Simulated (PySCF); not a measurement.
Isomers of C3H6O. All species are isolated molecules in the gas phase. One relaxed conformer stands for each flexible species; it need not be the lowest. Strings in code marks are SMILES.

The HOMO from two functionals at the same geometries (B3LYP-D3(BJ)/def2-TZVP), both in PySCF: PBE-D3(BJ)/def2-TZVP and B3LYP-D3(BJ)/def2-TZVP. B3LYP has the VWN-RPA correlation part, as in Gaussian. 

| species | PBE-D3(BJ)/def2-TZVP (eV) |
|---|---|
| `CC(C)=O` | -5.60 |
| `O1CCC1` | -5.55 |
| `C/C=C/O` (C–C–O–H torsion 180°) | -5.11 |
| `C/C=C\O` (C–C–O–H torsion 0°) | -5.25 |
| `O(C=C)C` (C–C–O–C torsion 0°) | -5.51 |
| `OC1CC1` (H–O–C–C torsion 37°) | -5.63 |
| `O1[C@@H](C1)C` | -6.08 |

Question: What does B3LYP-D3(BJ)/def2-TZVP give for each?

Answer: 
- `CC(C)=O`: -6.99
- `O1CCC1`: -6.92
- `C/C=C/O` (C–C–O–H torsion 180°): -6.11
- `C/C=C\O` (C–C–O–H torsion 0°): -6.25
- `O(C=C)C` (C–C–O–C torsion 0°): -6.50
- `OC1CC1` (H–O–C–C torsion 37°): -6.90
- `O1[C@@H](C1)C`: -7.51
Over these rows, drawn at random from the members with no instability flagged (it was tested for open shells, ions and some series alone), PBE minus B3LYP-D3(BJ): mean +1.21 eV, from +0.99 eV to +1.43 eV.
